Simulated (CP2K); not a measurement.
# C2H2F2N (SMILES [H]/N=[C]/C(F)F): GFN2-xTB

Aim: the energy change on altering one bond length of C2H2F2N at GFN2-xTB, from 2 runs. 

The calculation is run with CP2K 2026.2.

3 further runs of the same task are left out: 3 set aside as unsound or not needed.

### Step 1. The molecule

The species is C2H2F2N (7 atoms), meant as a doublet with charge 0. SMILES: `[H]/N=[C]/C(F)F`. The shape is that of a GFN2-xTB optimisation. This is one conformer, not always the lowest.

Bond lengths: N1–C2 1.228 Å, C2–C3 1.478 Å, C3–F4 1.354 Å, C3–F5 1.362 Å, N1–H6 1.012 Å, C3–H7 1.106 Å. Angles: N1–C2–C3 127.9°, C2–C3–F4 111.2°, C2–C3–F5 114.4°, F4–C3–F5 105.8°, C2–N1–H6 122.4°, C2–C3–H7 109.6°, F4–C3–H7 107.6°, F5–C3–H7 108.0°.

### Step 2. Energy and gradient at GFN2-xTB

The input, qs.inp:

```
&GLOBAL
    PROJECT_NAME qs
    RUN_TYPE ENERGY_FORCE
    PRINT_LEVEL MEDIUM
&END GLOBAL

&FORCE_EVAL
    METHOD QS
    &DFT
        MULTIPLICITY 2
        SPIN_POLARIZED T
        &QS
            METHOD XTB
            EPS_DEFAULT 1.0E-10
            &XTB
                GFN_TYPE TBLITE
                &TBLITE
                    METHOD GFN2
                &END TBLITE
                CHECK_ATOMIC_CHARGES F
            &END XTB
        &END QS
        &POISSON
            PERIODIC NONE
            POISSON_SOLVER ANALYTIC
        &END POISSON
        &SCF
            SCF_GUESS ATOMIC
            EPS_SCF 1.0E-06
            MAX_SCF 150
            ADDED_MOS 4
            &DIAGONALIZATION
                ALGORITHM STANDARD
            &END DIAGONALIZATION
            &MIXING
                METHOD DIRECT_P_MIXING
                ALPHA 0.4
            &END MIXING
            &SMEAR ON
                METHOD FERMI_DIRAC
                ELECTRONIC_TEMPERATURE [K] 300
            &END SMEAR
        &END SCF
        &PRINT
            &MOMENTS
                PERIODIC F
                REFERENCE COM
                MAX_MOMENT 1
            &END MOMENTS
            &MO ON
                ENERGIES T
                OCCUPATION_NUMBERS T
                NDIGITS 6
                &EACH
                    QS_SCF 0
                &END EACH
                ADD_LAST NUMERIC
            &END MO
            &HIRSHFELD OFF
            &END HIRSHFELD
        &END PRINT
    &END DFT
    &SUBSYS
        &CELL
            ABC 12.4 13.2 12.7
            PERIODIC NONE
        &END CELL
        &COORD
            N     -0.720010     1.261690     0.691610
            C     -0.340580     0.094340     0.644880
            C      0.351670    -0.590410    -0.466910
            F      1.168510    -1.567700    -0.006120
            F      1.138660     0.222660    -1.224650
            H     -1.204550     1.642470     1.494100
            H     -0.393700    -1.063040    -1.132910
        &END COORD
        &TOPOLOGY
            &CENTER_COORDINATES
            &END CENTER_COORDINATES
        &END TOPOLOGY
    &END SUBSYS
    &PRINT
        &FORCES ON
        &END FORCES
    &END PRINT
&END FORCE_EVAL
```

Started as:

```console
$ OMP_NUM_THREADS=1 cp2k.psmp qs.inp > qs.out
```

Output (excerpt; [...] marks lines left out):

```text
CP2K| version string:                                       CP2K version 2026.2
[...]
 GLOBAL| Method name                                                        CP2K
[...]
 GLOBAL| Run type                                                   ENERGY_FORCE
[...]
                             - Atoms:                                          7
[...]
                             - Spherical basis functions:                     22
[...]
 Number of electrons:                                                         15
[...]
  *** SCF run converged in    14 steps ***
[...]
  Fermi energy:                                                -0.34307382810413
[...]
 TB_DIPOLE| Moment [Debye]         -2.55184754       0.57990478       0.97319697
 TB_DIPOLE| Derivative [a.u.]       0.00000000       0.00000000       0.00000000
[...]
 ENERGY| Total FORCE_EVAL ( QS ) energy [hartree]            -17.576855283722754
 FORCES| Atomic forces [hartree/bohr]
 FORCES|   Atom     x               y               z               |f|
 FORCES|      1 -3.00978526E-04  1.10242364E-03  1.80246114E-04   1.15689871E-03
 FORCES|      2  2.26194022E-04 -4.34346318E-04  7.42946011E-05   4.95318228E-04
 FORCES|      3  8.05792255E-04 -1.45786125E-04 -6.09359763E-04   1.02072233E-03
 FORCES|      4 -1.78642165E-04  3.38896079E-05  8.76579433E-05   2.01855007E-04
 FORCES|      5 -6.58360400E-04 -2.91842924E-04  4.48760844E-04   8.48526372E-04
 FORCES|      6  5.28487140E-05 -2.65597817E-04 -8.88477372E-05   2.85007206E-04
 FORCES|      7  5.31460995E-05  1.25993398E-06 -9.27520022E-05   1.06906638E-04
 FORCES| Sum    -8.32260693E-17 -1.52620938E-16  1.89965773E-16
 FORCES| Total atomic force                                       2.57500921E-16
[...]
```

Run time: 0.28 s. Hardware: 1 thread of Arm Neoverse V1, shared host.

### Step 3. The distorted shape, same level

The input, run.inp:

```
&GLOBAL
  PROJECT run
  RUN_TYPE ENERGY_FORCE
  PRINT_LEVEL MEDIUM
&END GLOBAL
&FORCE_EVAL
  METHOD QUICKSTEP
  &DFT
    MULTIPLICITY 2
    UNRESTRICTED_KOHN_SHAM T
    # Quickstep
    &QS
      METHOD XTB
      EPS_DEFAULT 1.0E-10
      &XTB
        GFN_TYPE TBLITE
        &TBLITE
          METHOD GFN2
        &END TBLITE
        CHECK_ATOMIC_CHARGES F
      &END XTB
    &END QS
    &POISSON
      PERIODIC NONE
      POISSON_SOLVER ANALYTIC
    &END POISSON
    # self-consistent field
    &SCF
      SCF_GUESS ATOMIC
      EPS_SCF 1.0E-06
      MAX_SCF 150
      ADDED_MOS 4
      &DIAGONALIZATION
        ALGORITHM STANDARD
      &END DIAGONALIZATION
      &MIXING
        METHOD DIRECT_P_MIXING
        ALPHA 0.4
      &END MIXING
      &SMEAR ON
        METHOD FERMI_DIRAC
        ELECTRONIC_TEMPERATURE [K] 300
      &END SMEAR
    &END SCF
    &PRINT
      &MOMENTS
        PERIODIC F
        REFERENCE COM
        MAX_MOMENT 1
      &END MOMENTS
      &MO ON
        ENERGIES T
        OCCUPATION_NUMBERS T
        NDIGITS 6
        &EACH
          QS_SCF 0
        &END EACH
        ADD_LAST NUMERIC
      &END MO
      &HIRSHFELD OFF
      &END HIRSHFELD
    &END PRINT
  &END DFT
  &SUBSYS
    # box in angstrom
    &CELL
      ABC 13.1 13.9 13.8
      PERIODIC NONE
    &END CELL
    &COORD
      N     -1.412266     1.946446     1.803410
      C     -1.032836     0.779096     1.756680
      C      0.351670    -0.590410    -0.466910
      F      1.168510    -1.567700    -0.006120
      F      1.138660     0.222660    -1.224650
      H     -1.896806     2.327226     2.605900
      H     -0.393700    -1.063040    -1.132910
    &END COORD
    &TOPOLOGY
      &CENTER_COORDINATES
      &END CENTER_COORDINATES
    &END TOPOLOGY
  &END SUBSYS
  # extra output
  &PRINT
    &FORCES ON
    &END FORCES
  &END PRINT
&END FORCE_EVAL
```

Started as:

```console
$ OMP_NUM_THREADS=1 cp2k.psmp run.inp > run.out
```

Output (excerpt; [...] marks lines left out):

```text
CP2K| version string:                                       CP2K version 2026.2
[...]
 GLOBAL| Method name                                                        CP2K
[...]
 GLOBAL| Run type                                                   ENERGY_FORCE
[...]
                             - Atoms:                                          7
[...]
                             - Spherical basis functions:                     22
[...]
 Number of electrons:                                                         15
[...]
  *** SCF run converged in    17 steps ***
[...]
  Fermi energy:                                                -0.38519691866709
[...]
 TB_DIPOLE| Moment [Debye]         -2.37750232       0.92846652       0.94504024
 TB_DIPOLE| Derivative [a.u.]       0.00000000       0.00000000       0.00000000
[...]
 ENERGY| Total FORCE_EVAL ( QS ) energy [hartree]            -17.473031749535963
 FORCES| Atomic forces [hartree/bohr]
 FORCES|   Atom     x               y               z               |f|
 FORCES|      1  1.50349798E-02 -9.09672541E-02  2.82928018E-02   9.64446711E-02
 FORCES|      2 -1.57216606E-02  7.33562177E-02 -1.57339542E-02   7.66541753E-02
 FORCES|      3  2.64550990E-02 -1.87003090E-02 -3.05023021E-02   4.44967892E-02
 FORCES|      4 -1.15572931E-02  1.40278367E-02  4.78416461E-03   1.87946657E-02
 FORCES|      5 -1.36239618E-02 -2.86965987E-03  1.61080732E-02   2.12912495E-02
 FORCES|      6  2.57070471E-03  1.56534757E-02 -1.56451152E-02   2.22802481E-02
 FORCES|      7 -3.15786802E-03  9.49969291E-03  1.26963318E-02   1.61682756E-02
 FORCES| Sum     1.17093835E-17  2.77555756E-16  9.19403442E-17
 FORCES| Total atomic force                                       2.92621486E-16
[...]
```

Run time: 0.3 s. Hardware: 1 thread of Arm Neoverse V1, shared host.

### Step 4. What came out

At GFN2-xTB:

| quantity | value |
| --- | --- |
| first shape: total energy | -17.57686 Eh |
| first shape: dipole moment (from atomic charges alone) | 2.79 D |
| first shape: HOMO energy (highest over α and β) | -9.64 eV |
| first shape: LUMO energy (lowest over α and β) | -9.03 eV |
| first shape: largest force on an atom | 0.059 eV/Å |
| distorted shape: total energy | -17.47303 Eh |
| distorted shape: dipole moment (from atomic charges alone) | 2.72 D |
| distorted shape: HOMO energy (highest over α and β) | -10.83 eV |
| distorted shape: LUMO energy (lowest over α and β) | -10.13 eV |
| distorted shape: largest force on an atom | 4.959 eV/Å |
| energy change with the C2–C3 bond stretched from 1.478 to 2.956 Å | 2.825 eV |

With the C2–C3 bond stretched from 1.478 to 2.956 Å the energy rises by 2.83 eV (273 kJ/mol). The dipole (first shape) comes from point charges on the atoms alone, without atomic dipoles, so it is partial. The dipole (distorted shape) comes from point charges on the atoms alone, without atomic dipoles, so it is partial.
